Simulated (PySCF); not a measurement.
Species: C4H4Cl (charge +1).
SMILES: `C[C+]1C=C1Cl`

Method used: EOM-IP-CCSD/aug-cc-pVDZ in PySCF, restricted Hartree–Fock reference, 9 core orbitals frozen, non-relativistic, gas phase, PBE0-D3(BJ)/def2-SVP geometry.

Hartree–Fock orbital energies give these Koopmans values (eV): HOMO 17.77, HOMO-1 17.81, HOMO-2 19.56, HOMO-3 20.32.

**Question.** What vertical ionisation energies does EOM-IP-CCSD give?

**Answer.** 
```json
{"leading hole (HF orbital)": "HOMO-1", "Koopmans (eV)": "17.81", "EOM-IP-CCSD (eV)": "16.93", "change (eV)": "-0.88", "one-hole share": "0.96"}
{"leading hole (HF orbital)": "HOMO", "Koopmans (eV)": "17.77", "EOM-IP-CCSD (eV)": "17.37", "change (eV)": "-0.40", "one-hole share": "0.96"}
{"leading hole (HF orbital)": "HOMO-2", "Koopmans (eV)": "19.56", "EOM-IP-CCSD (eV)": "18.60", "change (eV)": "-0.96", "one-hole share": "0.96"}
{"leading hole (HF orbital)": "HOMO-3", "Koopmans (eV)": "20.32", "EOM-IP-CCSD (eV)": "19.53", "change (eV)": "-0.79", "one-hole share": "0.95"}
```

**Question.** Does the order of the lines follow the orbital energies?

**Answer.** No: the HOMO-1 hole (16.93 eV) falls below the HOMO hole (17.37 eV). The corrections run from -0.96 to -0.40 eV, with a mean of -0.76 eV over the 4 lines; no line lies above its Koopmans value.

**Question.** At what kinetic energies would He I light (21.22 eV) eject these electrons?

**Answer.** 4.29 eV (HOMO-1), 3.85 eV (HOMO), 2.62 eV (HOMO-2), 1.69 eV (HOMO-3).

One root was sought for each valence orbital with −ε under 21 eV, eight at most, so deeper holes and satellites are missing; no vibrational structure.

The PySCF run behind this (9 atoms in its input) needed 2 min (wall time) on one thread of Intel Xeon Platinum 8488C, with a peak memory of 2.7 GiB. The host was shared with other jobs.
